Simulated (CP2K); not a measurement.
**[BF2]+ (SMILES F[B+]F) at PBE/TZV2P-MOLOPT-PBE-GTH (core potential)**

Aim: the vertical ionisation energy of [BF2]+ at PBE/TZV2P-MOLOPT-PBE-GTH (core potential), from 2 runs. 

Program for the calculation: CP2K 2026.2.

2 further runs of the same task are left out: 2 set aside as unsound or not needed.

### Step 1. The molecule

[BF2]+: 3 atoms, total charge +1, spin state singlet. SMILES: `F[B+]F`. Geometry: relaxed at PBE0-D4/def2-TZVP.

Bond lengths: F1–B2 1.226 Å, B2–F3 1.226 Å. Angles: F1–B2–F3 180.0°.

### Step 2. The energy at PBE/TZV2P-MOLOPT-PBE-GTH (core potential)

The input, molecule.inp:

```
&GLOBAL
  PROJECT_NAME molecule
  RUN_TYPE ENERGY
  PRINT_LEVEL MEDIUM
&END GLOBAL

&FORCE_EVAL
  METHOD Quickstep
  &DFT
    BASIS_SET_FILE_NAME BASIS_MOLOPT_UZH
    POTENTIAL_FILE_NAME POTENTIAL_UZH
    CHARGE 1
    &QS
      METHOD GPW
      EPS_DEFAULT 1.0E-10
    &END QS
    &MGRID
      CUTOFF 400
      REL_CUTOFF 50
      NGRIDS 4
    &END MGRID
    # no periodic images
    &POISSON
      PERIODIC NONE
      POISSON_SOLVER MULTIPOLE
    &END POISSON
    # self-consistent field
    &SCF
      SCF_GUESS ATOMIC
      EPS_SCF 1.0E-06
      MAX_SCF 80
      ADDED_MOS 3
      &DIAGONALIZATION
        ALGORITHM STANDARD
      &END DIAGONALIZATION
      &MIXING
        METHOD PULAY_MIXING
        ALPHA 0.3
        NBUFFER 4
      &END MIXING
    &END SCF
    # exchange and correlation
    &XC
      &XC_FUNCTIONAL PBE
      &END XC_FUNCTIONAL
    &END XC
    &PRINT
      &MOMENTS
        PERIODIC F
        REFERENCE COM
        MAX_MOMENT 1
      &END MOMENTS
      &MO ON
        ENERGIES T
        OCCUPATION_NUMBERS T
        NDIGITS 6
        &EACH
          QS_SCF 0
        &END EACH
        ADD_LAST NUMERIC
      &END MO
      &HIRSHFELD OFF
      &END HIRSHFELD
    &END PRINT
  &END DFT
  # atoms, cell and kinds
  &SUBSYS
    # vacuum box
    &CELL
      ABC 7.7 9.3 7.6
      PERIODIC NONE
    &END CELL
    &COORD
      F      0.329710     1.140520     0.307700
      B      0.000000     0.000000     0.000000
      F     -0.329720    -1.140520    -0.307700
    &END COORD
    &TOPOLOGY
      &CENTER_COORDINATES
      &END CENTER_COORDINATES
    &END TOPOLOGY
    &KIND F
      BASIS_SET TZV2P-MOLOPT-PBE-GTH-q7
      POTENTIAL GTH-PBE-q7
    &END KIND
    &KIND B
      BASIS_SET TZV2P-MOLOPT-PBE-GTH-q3
      POTENTIAL GTH-PBE-q3
    &END KIND
  &END SUBSYS
&END FORCE_EVAL
```

The run is started by

```sh
$ OMP_NUM_THREADS=1 cp2k.psmp -i molecule.inp > molecule.out 2>&1
```

What it wrote, shortened:

```text
CP2K| version string:                                       CP2K version 2026.2
[...]
 GLOBAL| Method name                                                        CP2K
[...]
 GLOBAL| Run type                                                         ENERGY
[...]
 DFT| Spin restricted Kohn-Sham (RKS) calculation                            RKS
 DFT| Multiplicity                                                             1
[...]
 DFT| Charge                                                                   1
[...]
 FUNCTIONAL| PBE:
 QS| Method:                                                                 GPW
[...]
 QS| Density cutoff [a.u.]:                                                200.0
[...]
 QS| Relative density cutoff [a.u.]:                                        25.0
[...]
                             - Atoms:                                          3
[...]
                             - Spherical basis functions:                     87
[...]
 Number of electrons:                                                         16
[...]
     1 NoMix/Diag. 0.30E+00    0.5     1.42615088       -50.3068602304 -5.03E+01
[...]
    18 Pulay/Diag. 0.30E+00    0.6     0.00000070       -51.0141568568 -2.97E-06
  *** SCF run converged in    18 steps ***
[...]
  Overlap energy of the core charge distribution:               0.00001575224705
  Self energy of the core charge distribution:               -134.76096118784298
  Core Hamiltonian energy:                                     37.89267751717777
  Hartree energy:                                              55.92930361815491
  Exchange-correlation energy:                                -10.07519255656640
  Total energy:                                               -51.01415685682967
[...]
                     Mulliken Population Analysis
 #  Atom  Element  Kind  Atomic population                           Net charge
       1     F        1          7.155032                             -0.155032
       2     B        2          1.689946                              1.310054
       3     F        1          7.155022                             -0.155022
 # Total charge                             16.000000                  1.000000
[...]
  Dipole moment [Debye]
    X=  0.2631603E-04 Y=  0.3351056E-05 Z=  0.9224183E-06  Total=      0.0000265
 ENERGY| Total FORCE_EVAL ( QS ) energy [hartree]            -51.014156856829672
[...]
```

Wall time 11 s (1 thread of Arm Neoverse V2, shared host); peak memory 0.69 GiB.

### Step 3. Doublet [BF2]2+, same level

The input, molecule.xyz:

```xyz
3

F      0.329710     1.140520     0.307700
B      0.000000     0.000000     0.000000
F     -0.329720    -1.140520    -0.307700
```

The input, qs.inp:

```
&global
    project qs
    run_type ENERGY
    print_level MEDIUM
&end global

&force_eval
    method Quickstep
    &dft
        basis_set_file_name BASIS_MOLOPT_UZH
        potential_file_name POTENTIAL_UZH
        charge 2
        multiplicity 2
        unrestricted_kohn_sham T
        ! Quickstep
        &qs
            method GPW
            eps_default 1.0E-10
        &end qs
        ! plane-wave cutoff in Ry
        &mgrid
            cutoff 400
            rel_cutoff 50
            ngrids 4
        &end mgrid
        ! cluster boundary conditions
        &poisson
            periodic NONE
            poisson_solver MULTIPOLE
        &end poisson
        &scf
            scf_guess ATOMIC
            eps_scf 1.0E-05
            max_scf 40
            &ot
                minimizer DIIS
                preconditioner FULL_ALL
            &end ot
            &outer_scf
                eps_scf 1.0E-05
                max_scf 2
            &end outer_scf
        &end scf
        ! exchange and correlation
        &xc
            &xc_functional PBE
            &end xc_functional
        &end xc
        &print
            &moments
                periodic F
                reference COM
                max_moment 1
            &end moments
            &mo_cubes
                nlumo 2
                nhomo -1
                write_cube F
            &end mo_cubes
            &hirshfeld OFF
            &end hirshfeld
        &end print
    &end dft
    &subsys
        &cell
            abc 7.7 9.3 7.6
            periodic NONE
        &end cell
        &topology
            coord_file_name molecule.xyz
            coord_file_format XYZ
            &center_coordinates
            &end center_coordinates
        &end topology
        &kind F
            basis_set TZV2P-MOLOPT-PBE-GTH-q7
            potential GTH-PBE-q7
        &end kind
        &kind B
            basis_set TZV2P-MOLOPT-PBE-GTH-q3
            potential GTH-PBE-q3
        &end kind
    &end subsys
&end force_eval
```

The run is started by

```sh
$ OMP_NUM_THREADS=1 cp2k.psmp -i qs.inp -o qs.out
```

What it wrote, shortened:

```text
CP2K| version string:                                       CP2K version 2026.2
[...]
 GLOBAL| Method name                                                        CP2K
[...]
 GLOBAL| Run type                                                         ENERGY
[...]
 DFT| Spin unrestricted (spin-polarized) Kohn-Sham calculation               UKS
 DFT| Multiplicity                                                             2
[...]
 DFT| Charge                                                                   2
[...]
 FUNCTIONAL| PBE:
 QS| Method:                                                                 GPW
[...]
 QS| Density cutoff [a.u.]:                                                200.0
[...]
 QS| Relative density cutoff [a.u.]:                                        25.0
[...]
                             - Atoms:                                          3
[...]
                             - Spherical basis functions:                     87
[...]
 Number of electrons:                                                          8
[...]
     1 OT DIIS     0.15E+00    0.9     0.14738617       -47.2792577396 -4.73E+01
[...]
    28 OT DIIS     0.15E+00    0.9     0.00000981       -50.0736609624 -6.49E-08
  *** SCF run converged in    28 steps ***
[...]
  Overlap energy of the core charge distribution:               0.00001575224705
  Self energy of the core charge distribution:               -134.76096118784298
  Core Hamiltonian energy:                                     37.14096903017918
  Hartree energy:                                              57.15974452299849
  Exchange-correlation energy:                                 -9.61342908002966
  Total energy:                                               -50.07366096244793
[...]
                     Mulliken Population Analysis
 #  Atom  Element  Kind  Atomic population (alpha,beta) Net charge  Spin moment
       1     F        1         3.649041     3.115653     0.235306     0.533388
       2     B        2         0.701916     0.768617     1.529467    -0.066701
       3     F        1         3.649043     3.115730     0.235227     0.533312
 # Total charge and spin        8.000000     7.000000     2.000000     1.000000
[...]
  Dipole moment [Debye]
    X=  0.1473335E-03 Y=  0.3653020E-03 Z=  0.1131609E-03  Total=      0.0004098
[...]
 HOMO - LUMO gap [eV] :    0.544495
 ENERGY| Total FORCE_EVAL ( QS ) energy [hartree]            -50.073660962447931
[...]
```

Run time: 28 s. Hardware: 1 thread of Arm Neoverse V2, shared host; peak memory 0.64 GiB.

### Step 4. Outcome

Level: PBE/TZV2P-MOLOPT-PBE-GTH (core potential).

| quantity | value |
| --- | --- |
| singlet [BF2]+: total energy | -51.01416 Eh |
| singlet [BF2]+: HOMO energy | -20.56 eV |
| singlet [BF2]+: LUMO energy | -9.48 eV |
| singlet [BF2]+: HOMO–LUMO gap | 11.08 eV |
| doublet [BF2]2+: total energy | -50.07366 Eh |
| doublet [BF2]2+: HOMO energy (highest over α and β) | -31.17 eV |
| doublet [BF2]2+: LUMO energy (lowest over α and β) | -30.62 eV |
| doublet [BF2]2+: ⟨S²⟩ | 0.759 |
| vertical ionisation energy (to the doublet dication) | 25.592 eV |

**Reading.** The vertical ionisation energy comes to 25.59 eV (2469 kJ/mol). The negative HOMO energy of the first species, 20.56 eV, lies 5.03 eV below that difference.
